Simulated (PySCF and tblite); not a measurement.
The numbers below are computed, except where a source is named.
C3H8O2, numbered as in [CH3:1][O:2][CH2:3][CH2:4][OH:5].

Free energies: PBE0-D3(BJ)/def2-TZVP on PBE0-D3(BJ)/def2-SVP structures plus GFN2-xTB thermal terms, symmetry and mirror images included. Conformers within 4 kcal/mol (GFN2-xTB free energy) were kept, 7 at most. Codes: tblite and PySCF.

Torsions listed: C1–O2–C3–C4, O2–C3–C4–O5, C3–C4–O5–H5. Of a mirror pair one member is shown.

```json
{"conformer": "1", "shape": "-76°, 70°, 62°", "symmetry": "C1 (pair)", "dipole D": "1.90"}
{"conformer": "2", "shape": "82°, 52°, -39°", "symmetry": "C1 (pair)", "dipole D": "2.30"}
{"conformer": "3", "shape": "80°, 175°, 66°", "symmetry": "C1 (pair)", "dipole D": "2.26"}
{"conformer": "4", "shape": "-83°, -177°, 178°", "symmetry": "C1 (pair)", "dipole D": "1.87"}
{"conformer": "5", "shape": "180°, 179°, 68°", "symmetry": "C1 (pair)", "dipole D": "1.98"}
{"conformer": "6", "shape": "79°, 178°, -66°", "symmetry": "C1 (pair)", "dipole D": "0.47"}
{"conformer": "7", "shape": "-173°, 58°, -48°", "symmetry": "C1 (pair)", "dipole D": "2.33"}
```

Q: Which of these conformers is the most populated at 298.15 K, and with what share?

A: Conformer 7, about 89 %.

Q: Give the DFT energies and free energies relative to the lowest, and all weights.

A: 
```csv
conformer,shape,E(DFT) kcal/mol,G(298.15 K) kcal/mol,weight %
1,"-76°, 70°, 62°",3.50,3.60,0.2
2,"82°, 52°, -39°",1.33,1.37,8.9
3,"80°, 175°, 66°",4.25,4.11,0.1
4,"-83°, -177°, 178°",4.23,3.92,0.1
5,"180°, 179°, 68°",2.78,2.48,1.4
6,"79°, 178°, -66°",4.02,3.95,0.1
7,"-173°, 58°, -48°",0.00,0.00,89.2
```

Q: How does its share change from 220 K to 380 K?

A: From 95 % to 82 %; the mixing entropy goes from 1.78 to 2.67 cal/(mol K).

Timing: the run behind this (13 atoms in its input) took 2.4 min of wall time on one thread of Arm Neoverse V2. The host was shared, so the time is rough.
